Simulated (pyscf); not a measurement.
Optimised with ωB97X-D3(BJ)/def2-SVP in PySCF.

Question: H₃Si–NH–Si(SiH₃)(SiH₃)–SiH₃ + H atom (H•) -> •H₂Si–Si(SiH₃)(SiH₃)–NH–SiH₃ + hydrogen (H₂)
Surface: doublet. Broken: H–Si. Formed: H–H. Give ΔE‡ and ΔE from ωB97M-D3(BJ)/def2-TZVP, relative to the separated reactants.

Answer: ΔE‡ = 3.2 kcal/mol, ΔE = -16.3 kcal/mol. Zero-point energy shifts the barrier by -0.2 kcal/mol. It is a hydrogen abstraction, with an imaginary mode of 849i cm⁻¹. This is the saddle that the search found; another between the same sides may lie lower. The angle at the transferred H is 180°.
